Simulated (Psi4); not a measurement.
# Si3H8 (trisilane), step by step

Wanted: a series of 16 runs (PBE0-D4/def2-TZVP, UPBE0-D4/def2-TZVP) of H8Si3 and its partners. 

The results are computed with Psi4 1.11.

## Step 1: The molecule

Si3H8 has 11 atoms, charge 0, and is taken as a singlet. SMILES: `[SiH3][SiH2][SiH3]`. The shape is that of a PBE0-D4/def2-TZVP optimisation.

Bond lengths: Si1–Si2 2.338 Å, Si2–Si3 2.338 Å, Si1–H4 1.488 Å, Si1–H5 1.488 Å, Si1–H6 1.488 Å, Si2–H7 1.490 Å, Si2–H8 1.490 Å, Si3–H9 1.488 Å, Si3–H10 1.488 Å, Si3–H11 1.488 Å. Some angles: Si1–Si2–Si3 110.4°, Si1–Si2–H7 109.6°, Si1–Si2–H8 109.6°, Si3–Si2–H7 109.6°, Si3–Si2–H8 109.6°, Si2–Si1–H4 111.2°, Si2–Si1–H5 109.8°, Si2–Si1–H6 109.8°, Si2–Si3–H9 109.8°, Si2–Si3–H10 109.8°.

## Step 2: The energy at PBE0-D4/def2-TZVP (density fitting) (run 1)

The input, input.in:

```
memory 1600 MB

molecule {
  Si    -1.292570     1.366730    -0.525270
  Si    -0.462570    -0.807300    -0.296320
  Si     1.631930    -0.774400     0.742750
  H     -2.625850     1.367720    -1.185120
  H     -0.354030     2.180440    -1.344070
  H     -1.422540     2.000090     0.814640
  H     -0.343400    -1.440160    -1.640160
  H     -1.410380    -1.620800     0.516390
  H      1.515950    -0.154940     2.090430
  H      2.583820     0.031780    -0.068050
  H      2.179610    -2.149160     0.894770
  units angstrom
  symmetry c1
}

set {
  basis def2-TZVP
}

E, wfn = energy("pbe0-d4", return_wfn=True)
```

Launch:

```bash
psi4 -i input.in -o input.out -n 1
```

input.out, shortened:

```text
[...]
  Running in c1 symmetry.
[...]
  Nuclear repulsion =  193.117837117706443
[...]
  Multiplicity = 1
[...]
  Nalpha       = 25
  Nbeta        = 25
[...]
    Number of basis functions: 159
[...]
   @DF-RKS iter   1:  -872.83859281790410   -4.95040e-01   3.15168e-03 ADIIS/DIIS
[...]
   @DF-RKS iter   7:  -872.92978718986353   -1.91654e-08   2.05191e-07 DIIS
[...]
    Orbital Energies [Eh]
    ---------------------
    Doubly Occupied:
       1A    -66.241721     2A    -66.241718     3A    -66.240823
       4A     -5.325253     5A     -5.325250     6A     -5.324603
       7A     -3.658839     8A     -3.658758     9A     -3.658458
      10A     -3.658455    11A     -3.658421    12A     -3.658417
      13A     -3.657823    14A     -3.657758    15A     -3.657727
      16A     -0.596467    17A     -0.552213    18A     -0.501756
      19A     -0.384517    20A     -0.372929    21A     -0.362592
      22A     -0.361747    23A     -0.348767    24A     -0.319897
      25A     -0.295128
[...]
  @DF-RKS Final Energy:  -872.92978718986353
   => Energetics <=
    Nuclear Repulsion Energy =            193.1178371177064435
    One-Electron Energy =               -1593.6682320614186210
    Two-Electron Energy =                 576.9956860896847957
    DFT Exchange-Correlation Energy =     -49.3675374387712083
    Empirical Dispersion Energy =          -0.0075408970647778
    VV10 Nonlocal Energy =                  0.0000000000000000
    Total Energy =                       -872.9297871898635321
[...]
 Multipole Moments:
 ------------------------------------------------------------------------------------
     Multipole            Electronic (a.u.)      Nuclear  (a.u.)        Total (a.u.)
 ------------------------------------------------------------------------------------
 L = 1.  Multiply by 2.5417464519 to convert [e a0] to [Debye]
 Dipole X            :         -0.4029942            0.3860525           -0.0169417
 Dipole Y            :         -0.7031533            0.6736078           -0.0295455
 Dipole Z            :         -0.2578590            0.2470364           -0.0108227
 Magnitude           :                                                    0.0357364
[...]
```

Run time: 9.6 s. Hardware: 1 thread of Intel Xeon 6975P-C (Granite Rapids), shared host; peak memory 1.1 GiB.

## Step 3: The distorted shape: a single-point energy at PBE0-D4/def2-TZVP (density fitting) (run 2)

The input, h8si3.inp:

```
memory 1600 MB

molecule molecule1 {
  0 1
  Si    -0.978430     1.371664    -0.369427
  Si    -0.148430    -0.802366    -0.140477
  Si     1.631930    -0.774400     0.742750
  H     -2.311710     1.372654    -1.029277
  H     -0.039890     2.185374    -1.188227
  H     -1.108400     2.005024     0.970483
  H     -0.029260    -1.435226    -1.484317
  H     -1.096240    -1.615866     0.672233
  H      1.515950    -0.154940     2.090430
  H      2.583820     0.031780    -0.068050
  H      2.179610    -2.149160     0.894770
  symmetry c1
}

set {
  basis def2-TZVP
}

energy("pbe0-d4")
```

Launch:

```bash
psi4 h8si3.inp h8si3.out -n 1
```

h8si3.out, shortened:

```text
[...]
  Running in c1 symmetry.
[...]
  Nuclear repulsion =  205.139084325912052
[...]
  Multiplicity = 1
[...]
  Nalpha       = 25
  Nbeta        = 25
[...]
    Number of basis functions: 159
[...]
   @DF-RKS iter   1:  -872.76671645249826   -1.65803e-01   3.50524e-03 ADIIS/DIIS
[...]
   @DF-RKS iter   7:  -872.89200735644397   -3.23801e-08   5.67741e-07 DIIS
[...]
    Orbital Energies [Eh]
    ---------------------
    Doubly Occupied:
       1A    -66.242624     2A    -66.222601     3A    -66.222556
       4A     -5.326209     5A     -5.314509     6A     -5.313710
       7A     -3.659684     8A     -3.659402     9A     -3.659355
      10A     -3.649226    11A     -3.647032    12A     -3.646991
      13A     -3.646509    14A     -3.646447    15A     -3.645516
      16A     -0.623323    17A     -0.554978    18A     -0.495017
      19A     -0.395402    20A     -0.380949    21A     -0.363296
      22A     -0.362085    23A     -0.344559    24A     -0.326527
      25A     -0.300115
[...]
  @DF-RKS Final Energy:  -872.89200735644397
   => Energetics <=
    Nuclear Repulsion Energy =            205.1390843259120516
    One-Electron Energy =               -1617.7295294127213765
    Two-Electron Energy =                 589.1450171554661210
    DFT Exchange-Correlation Energy =     -49.4386415567366129
    Empirical Dispersion Energy =          -0.0079378683642204
    VV10 Nonlocal Energy =                  0.0000000000000000
    Total Energy =                       -872.8920073564439690
[...]
 Multipole Moments:
 ------------------------------------------------------------------------------------
     Multipole            Electronic (a.u.)      Nuclear  (a.u.)        Total (a.u.)
 ------------------------------------------------------------------------------------
 L = 1.  Multiply by 2.5417464519 to convert [e a0] to [Debye]
 Dipole X            :         -0.3390910            0.2965655           -0.0425255
 Dipole Y            :         -0.6936733            0.6722023           -0.0214710
 Dipole Z            :         -0.2254567            0.2026424           -0.0228143
 Magnitude           :                                                    0.0528196
[...]
```

Run time: 11 s. Hardware: 1 thread of Intel Xeon 6975P-C (Granite Rapids), shared host; peak memory 1.2 GiB.

Run 3 isn't shown in full; the table further down has it.

## Step 4: The distorted shape: a single-point energy at PBE0-D4/def2-TZVP (density fitting) (run 4)

The input, calc.inp:

```
memory 1.6 GB

molecule {
  Si    -1.920921     1.356860    -0.836991
  Si    -1.090921    -0.817170    -0.608041
  Si     1.631930    -0.774400     0.742750
  H     -3.254201     1.357850    -1.496841
  H     -0.982381     2.170570    -1.655791
  H     -2.050891     1.990220     0.502919
  H     -0.971751    -1.450030    -1.951881
  H     -2.038731    -1.630670     0.204669
  H      1.515950    -0.154940     2.090430
  H      2.583820     0.031780    -0.068050
  H      2.179610    -2.149160     0.894770
  symmetry c1
}

set basis def2-TZVP
set reference rks

energy_value, wavefunction = energy('pbe0-d4', return_wfn=True)
print_variables()
```

Launch:

```bash
psi4 -i calc.inp -o calc.out -n 1
```

calc.out, shortened:

```text
[...]
  Running in c1 symmetry.
[...]
  Nuclear repulsion =  175.931006196048344
[...]
  Multiplicity = 1
[...]
  Nalpha       = 25
  Nbeta        = 25
[...]
    Number of basis functions: 159
[...]
   @DF-RKS iter   1:  -872.80329007377588   -7.27680e-01   3.04273e-03 DIIS/ADIIS
[...]
   @DF-RKS iter   7:  -872.88507992990230   -1.31186e-07   7.70452e-07 DIIS
[...]
    Orbital Energies [Eh]
    ---------------------
    Doubly Occupied:
       1A    -66.263311     2A    -66.261416     3A    -66.242421
       4A     -5.342232     5A     -5.340449     6A     -5.325776
       7A     -3.676847     8A     -3.675041     9A     -3.675029
      10A     -3.675004    11A     -3.673237    12A     -3.673212
      13A     -3.659269    14A     -3.658951    15A     -3.658944
      16A     -0.580734    17A     -0.548097    18A     -0.507691
      19A     -0.378428    20A     -0.368224    21A     -0.364437
      22A     -0.364374    23A     -0.351862    24A     -0.314620
      25A     -0.261311
[...]
  @DF-RKS Final Energy:  -872.88507992990230
   => Energetics <=
    Nuclear Repulsion Energy =            175.9310061960483438
    One-Electron Energy =               -1559.0150524571638471
    Two-Electron Energy =                 559.4975407694590785
    DFT Exchange-Correlation Energy =     -49.2907650538168198
    Empirical Dispersion Energy =          -0.0078093844291718
    VV10 Nonlocal Energy =                  0.0000000000000000
    Total Energy =                       -872.8850799299023038
[...]
 Multipole Moments:
 ------------------------------------------------------------------------------------
     Multipole            Electronic (a.u.)      Nuclear  (a.u.)        Total (a.u.)
 ------------------------------------------------------------------------------------
 L = 1.  Multiply by 2.5417464519 to convert [e a0] to [Debye]
 Dipole X            :         -0.5618722            0.5650467            0.0031745
 Dipole Y            :         -0.6908582            0.6764194           -0.0144388
 Dipole Z            :         -0.3354218            0.3358342            0.0004124
 Magnitude           :                                                    0.0147894
[...]
```

It took 11 s on 1 thread of Intel Xeon 6975P-C (Granite Rapids), shared host; peak memory 1.1 GiB.

Runs 5 to 15 aren't shown in full; the table further down has their settings and results.

[end of part 1 of 2]
